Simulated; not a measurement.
Input and output for `FC1=C=C=CS1`.

```yaml
crystal:
  periodic: [false, false, false]
  atoms:
    - {symbol: F, position_ang: [-0.383799, -1.396489, 1.975780]}
    - {symbol: C, position_ang: [-0.152959, -0.824588, 0.860630]}
    - {symbol: C, position_ang: [0.135508, -1.326723, -0.376754]}
    - {symbol: C, position_ang: [0.258308, -0.289646, -1.116832]}
    - {symbol: C, position_ang: [0.120710, 1.000197, -0.870092]}
    - {symbol: S, position_ang: [-0.157620, 0.941159, 0.905116]}
    - {symbol: H, position_ang: [0.255029, 1.966379, -1.421489]}
basis:
  gaussian: {orbitals: def2-mTZVP, fitting: {mean_field: cc-pVTZ-jkfit}}
hamiltonian: {xc: {name: B3LYP5}}
accuracy: high
output: {forces: true}
```

```sh
$ dft run in.yaml --threads 2 --pin off --events-out ev --progress --plain --max-ram 4352MiB
```

Output, abridged:

```
Functional definition: B3LYP5
546 factors; integrals over basis functions are off by at most 1.7e-1 eV
mean field evaluation 1: about -17697.8322 eV, gradient 6.6e1 eV
mean field evaluation 2: about -17676.9259 eV, gradient 1.1e2 eV
mean field evaluation 4: about -17708.0731 eV, gradient 1.3e1 eV
mean field evaluation 8: about -17708.4232 eV, gradient 1.5e-1 eV
mean field evaluation 16: about -17708.4212 eV, gradient 1.4e-4 eV
mean field -17708.42123919 eV, -650.7724773410 hartree, gradient 4.9e-8 eV, S^2 0.000000; 0 other end points of the search recorded, 0 dependent functions left out
reference -17708.42127402 eV, -650.7724786212 hartree; 25, 25 occupied and 95, 95 virtual orbitals, 546 factors
Total energy: -17708.42127402 eV, -650.7724786212 hartree
Atom 0 at    -0.383799    -1.396489     1.975780 Å, force    -0.499234    -1.626925     2.551113 eV/Å
Atom 1 at    -0.152959    -0.824588     0.860630 Å, force     0.811367     0.775485    -2.912279 eV/Å
Atom 2 at     0.135508    -1.326723    -0.376754 Å, force    -0.234777     0.188422     0.437718 eV/Å
Atom 3 at     0.258308    -0.289646    -1.116832 Å, force    -0.051615    -0.747856    -0.170100 eV/Å
Atom 4 at     0.120710     1.000197    -0.870092 Å, force     0.423227     1.905225    -0.488238 eV/Å
Atom 5 at    -0.157620     0.941159     0.905116 Å, force    -0.221473     0.775390    -0.100638 eV/Å
Atom 6 at     0.255029     1.966379    -1.421489 Å, force    -0.227495    -1.269740     0.682423 eV/Å
Dipole moment:     0.039579     0.430701    -0.168493 e Å
```

It took 4.1 s on 2 threads of an Arm Neoverse V1 on a shared host, with 0.42 GiB of host memory at the peak.
